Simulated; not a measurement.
A nudged elastic band was laid between two geometries of CH4BF + H (8 atoms, charge 0, multiplicity 2).

Method: UKS B3LYP-D4/cc-pVDZ.

```yaml
movable_images: 7
climbing_image: yes
spring: 5.0 eV/Å²
optimiser: quadratic models (default)
start_path: through a guess of the saddle point
force_threshold: 0.05 eV/Å
iteration_limit: 60
end_points: relaxed
```

Image 0:

```xyz
8
Properties=species:S:1:pos:R:3
B 0.006 -0.048 -0.185
F -0.109 0.143 1.139
C 1.401 0.016 -0.876
H 1.627 -0.971 -1.325
H 1.375 0.721 -1.727
H 2.226 0.292 -0.201
H -1.025 -0.275 -0.778
H -0.027 0.121 3.962
```

Image 8:

```xyz
8
Properties=species:S:1:pos:R:3
B -0.002 0.293 -0.022
F 0.128 -0.672 2.009
C 1.368 0.081 -0.698
H 1.520 -0.982 -0.967
H 1.334 0.637 -1.657
H 2.244 0.435 -0.133
H -1.102 -0.054 -0.360
H -0.015 0.262 1.837
```

**Question.** What changes between the two ends?

**Answer.** Bonds broken: B1–F2. Bonds formed: F2–H8. CH4BF + H becomes CH4B + FH.

**Question.** Give the energies along the band, and the barrier.

**Answer.** The forces met the threshold. The highest image is number 5 of 0 to 8, 1.81 eV above the first end and 0.58 eV above the last; the last end lies 1.23 eV above the first. Neighbouring images differ by up to 1.7 eV, so the band resolves the path poorly. A vibrational analysis at the climbing image gives one clearly imaginary mode, 1658i cm⁻¹: a first-order saddle point.

| image | path coordinate (Å) | energy (eV) | B1–F2 (Å) | F2–H8 (Å) |
| --- | --- | --- | --- | --- |
| 0 | 0.00 | 0.00 | 1.34 | 2.82 |
| 1 | 0.77 | 0.00 | 1.34 | 2.86 |
| 2 | 1.55 | 0.00 | 1.34 | 2.93 |
| 3 | 2.32 | 0.00 | 1.34 | 2.87 |
| 4 | 3.10 | 0.08 | 1.35 | 2.17 |
| 5 | 3.88 | 1.81 | 1.57 | 1.09 |
| 6 | 4.76 | 1.36 | 2.15 | 0.93 |
| 7 | 5.63 | 1.31 | 2.13 | 0.93 |
| 8 | 6.50 | 1.23 | 2.25 | 0.96 |

**Question.** What is the geometry of the highest image?

**Answer.** 
```xyz
8
Properties=species:S:1:pos:R:3:forces:R:3
B -0.053 0.401 -0.033 0.00 0.00 0.00
F -0.005 0.251 1.529 0.00 0.00 0.00
C 1.331 0.066 -0.661 0.00 0.00 0.00
H 1.601 -0.982 -0.387 0.00 0.00 0.00
H 1.296 0.106 -1.762 0.00 0.00 0.00
H 2.164 0.702 -0.316 0.00 0.00 0.00
H -1.149 0.107 -0.427 0.00 0.00 0.00
H 0.289 -0.651 2.067 0.00 0.00 0.00
```

The run took 5.4 min on 2 threads of Intel(R) Xeon(R) Platinum 8259CL CPU @ 2.50GHz (Skylake/Cascade Lake), with other jobs on the host, peak memory 0.17 GiB.
